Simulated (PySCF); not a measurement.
C4H9FS.
SMILES with atom numbers: `[CH3:1][CH2:2][CH2:3][S:4][CH2:5][F:6]` (hydrogens: H7, H8, H9 on C1; H10, H11 on C2; H12, H13 on C3; H14, H15 on C5)

The same species was optimised twice, with GFN2-xTB and with PBE0-D3(BJ)/def2-SVP (PySCF), and the same property calculations (PySCF, gas phase) were run on both structures.

| coordinate | GFN2-xTB | PBE0-D3(BJ)/def2-SVP | change |
| --- | --- | --- | --- |
| S4–C5 (Å) | 1.812 | 1.792 | -0.020 |
| C3–S4 (Å) | 1.827 | 1.818 | -0.009 |
| C5–F6 (Å) | 1.364 | 1.368 | +0.004 |
| C1–C2 (Å) | 1.524 | 1.521 | -0.003 |
| C2–C3 (Å) | 1.520 | 1.520 | 0.000 |
| C2–C3–S4 (°) | 113.0 | 114.9 | +1.9 |
| C1–C2–C3 (°) | 110.8 | 112.3 | +1.5 |
| S4–C5–F6 (°) | 111.7 | 112.6 | +0.9 |
| C3–S4–C5 (°) | 99.7 | 99.2 | -0.5 |
| C1–C2–C3–S4 (°) | 178 | 179 | +1 |
| C2–C3–S4–C5 (°) | 80 | 80 | 0 |
| C3–S4–C5–F6 (°) | 66 | 68 | +2 |

Rotational constants: A = 4805, B = 1424, C = 1232 MHz (GFN2-xTB) against A = 4779, B = 1422, C = 1227 MHz (PBE0-D3(BJ)/def2-SVP). Point groups within 0.08 Å: C1 and C1.

On the GFN2-xTB structure: HOMO (eV) -6.82 [PBE0/pcSseg-1]; LUMO (eV) 0.91 [PBE0/pcSseg-1]; dipole (D) 1.88 [PBE0/pcSseg-1]; GIAO shielding of C1 (ppm) 170.7 [PBE0/pcSseg-1]; GIAO shielding of C2 (ppm) 159.3 [PBE0/pcSseg-1]; GIAO shielding of C3 (ppm) 151.9 [PBE0/pcSseg-1]; GIAO shielding of S4 (ppm) 448.4 [PBE0/pcSseg-1]; GIAO shielding of C5 (ppm) 97.6 [PBE0/pcSseg-1]; GIAO shielding of F6 (ppm) 397.2 [PBE0/pcSseg-1].

Problem. What do these properties become on the PBE0-D3(BJ)/def2-SVP structure?

Solution. 
| property | level | on GFN2-xTB | on PBE0-D3(BJ)/def2-SVP | change |
| --- | --- | --- | --- | --- |
| HOMO (eV) | PBE0/pcSseg-1 | -6.82 | -6.89 | -0.07 |
| LUMO (eV) | PBE0/pcSseg-1 | 0.91 | 0.91 | 0.00 |
| dipole (D) | PBE0/pcSseg-1 | 1.88 | 1.90 | +0.02 |
| energy, GFN2-xTB geometry as zero (kcal/mol) | PBE0/pcSseg-1 | 0.0 | -0.5 | -0.5 |
| GIAO shielding of C1 (ppm) | PBE0/pcSseg-1 | 170.7 | 168.9 | -1.8 |
| GIAO shielding of C2 (ppm) | PBE0/pcSseg-1 | 159.3 | 159.1 | -0.2 |
| GIAO shielding of C3 (ppm) | PBE0/pcSseg-1 | 151.9 | 151.3 | -0.6 |
| GIAO shielding of S4 (ppm) | PBE0/pcSseg-1 | 448.4 | 461.7 | +13.3 |
| GIAO shielding of C5 (ppm) | PBE0/pcSseg-1 | 97.6 | 98.5 | +0.9 |
| GIAO shielding of F6 (ppm) | PBE0/pcSseg-1 | 397.2 | 395.3 | -1.9 |

The heavy atoms differ by 0.017 Å rms after alignment. Among bonds between heavy atoms S4–C5 changes most (-0.020 Å). Changes are differences of the printed values. Neither structure is proved a minimum here.

The values belong to the conformer `[CH3:1][CH2:2][CH2:3][S:4][CH2:5][F:6]`: C1–C2–C3–S4 179°, C2–C3–S4–C5 80°, C3–S4–C5–F6 68°.

Wall time of the runs with 15 atoms in the input: PBE0/pcSseg-1 NMR shielding (2 runs), 15 to 17 s each; PBE0-D3(BJ)/def2-SVP geometry optimisation, 61 s. They ran on one thread (processor not recorded). This isn't a like-for-like benchmark.
